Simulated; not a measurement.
# One elementary step

Start structure (C₂H₃Cl₂F, closed shell), relaxed at PBE0-D4/def2-TZVP:

```tsv
atom	x (Å)	y (Å)	z (Å)
F1	-1.0060	-0.9337	-1.0733
C2	0.0637	-0.6807	-0.2840
H3	0.9724	-0.8274	-0.8686
Cl4	0.0962	-1.8643	1.0442
C5	-0.0277	0.6996	0.3112
Cl6	0.0976	1.9293	-0.9611
H7	0.7878	0.8550	1.0141
H8	-0.9841	0.8223	0.8176
```

The step: C₂H₃Cl₂F (FC(Cl)CCl) → C₂H₂Cl₂ (ClC=CCl) + HF; bonds formed: F1–H8; bonds broken: F1–C2, C5–H8. Program: an electronic-structure code. Basis: def2-TZVPP and def2-QZVPP. Cores are frozen in the correlated methods. Extrapolation: Hartree–Fock as exp(−7.88 √X), correlation as X^−2.97. Energies below are by CCSD(T) at an estimated basis limit (MP2 extrapolated from triple and quadruple zeta, plus CCSD(T) − MP2 in triple zeta).

**Question.** What are the electronic barrier and the energy of the step, from the start structure to the end structure? (To be estimated.)

**Answer.** Computed: Barrier 293.0 kJ/mol; step energy 58.7 kJ/mol (uphill); reverse barrier, their difference, 234.3 kJ/mol. Barrier and step energy count from the start structure, the reverse barrier from the end structure.

The saddle point: One imaginary mode of 1840i cm⁻¹.
| pair | start (Å) | saddle (Å) | end (Å) |
| --- | --- | --- | --- |
| F1–H8 | 2.58 | 1.27 | 0.93 |
| F1–C2 | 1.35 | 1.92 | 3.18 |
| C5–H8 | 1.09 | 1.32 | 2.28 |

Zero-point energy (harmonic, PBE0-D4): ZPE is 132.5 kJ/mol at the start and 112.3 kJ/mol at the saddle, so the barrier goes from 293.0 to 272.8 kJ/mol.

First-order rate constant out of the start structure at 498 K by transition-state theory, with harmonic vibrational free energies alone and no tunnelling: ΔA‡ = 272.5 kJ/mol, so k = (kB T/h) exp(−ΔA‡/kB T) ≈ 10^-16 s⁻¹ (an order of magnitude at best: rotation, the number of equivalent paths and anharmonicity are left out).

T1 diagnostic: at most 0.019.

For scale, one of the runs: CCSD(T)/def2-TZVPP, 219 basis functions (an equivalent command: `dft run in.yaml --threads 4`). Time: 81 s of wall clock on 4 CPU threads; the host was shared. Peak host memory: 3.4 GiB.
